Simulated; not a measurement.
Input for the program: R-B3LYP/def2-TZVPPD on CH5N (SMILES CN) with ghost functions, monomers drawn apart or pushed together. Files ending in .json are basis or fitting sets from the Basis Set Exchange.

Input:
```yaml
crystal:
  periodic: [false, false, false]
  atoms:
    - {symbol: C, position_ang: [-0.28242667, 0.21700349, 0.09658969]}
    - {symbol: N, position_ang: [0.80152730, -0.51392106, 0.77009952]}
    - {symbol: H, position_ang: [0.03996410, 1.24075050, -0.09343873]}
    - {symbol: H, position_ang: [-1.14173288, 0.24601657, 0.76498396]}
    - {symbol: H, position_ang: [-0.59079913, -0.23331086, -0.85141625]}
    - {symbol: H, position_ang: [1.62335655, -0.58019736, 0.18075694]}
    - {symbol: H, position_ang: [0.50019348, -1.45764737, 0.98961552]}
basis:
  gaussian:
    orbitals: def2-TZVPPD.json
    ghost_atoms:
      - {symbol: O, position_ang: [-1.05248852, -0.79409564, 3.99129705]}
      - {symbol: C, position_ang: [-0.25233631, -0.05602496, 4.51688814]}
      - {symbol: O, position_ang: [0.82071827, 0.45998813, 3.94495930]}
      - {symbol: H, position_ang: [-0.33888096, 0.27426210, 5.56296650]}
      - {symbol: H, position_ang: [0.87592442, 0.12457208, 2.98093069]}
hamiltonian:
  xc: {name: B3LYP}
scf: {lower_state_search: off}
```

Program output:

```
WARN dft: RAYON_NUM_THREADS=1 ignored (pool sized by the plan → 1); use --threads N
Functional definition: B3LYP
these checks for a lower state are left out or cut short: stability, starts, cluster_reference, orbital_swaps, neighbouring_geometries, increment
integrals: 0.22 GiB planned
1272 factors; their error is unknown
mean field: 1.99 GiB planned
mean field evaluation 1: about -2601.9912 eV, gradient 6.1e1 eV
mean field evaluation 2: about -2590.6860 eV, gradient 9.1e1 eV
mean field evaluation 4: about -2609.6817 eV, gradient 5.2e0 eV
mean field evaluation 8: about -2609.7247 eV, gradient 3.9e-2 eV
mean field evaluation 16: about -2609.7247 eV, gradient 2.3e-6 eV
mean field -2609.72467651 eV, -95.9056129269 hartree, gradient 2.3e-6 eV, S^2 0.000000; 0 other end points of the search recorded, 0 dependent functions left out
reference -2609.72491756 eV, -95.9056217851 hartree; 9, 9 occupied and 301, 301 virtual orbitals, 1272 factors
Total energy: -2609.72491756 eV, -95.9056217851 hartree
Checks for a lower state left out: stability, starts, cluster_reference, orbital_swaps, neighbouring_geometries, increment
```

The calculation finished and met its thresholds.

Cost: roughly 2.6 core-seconds.
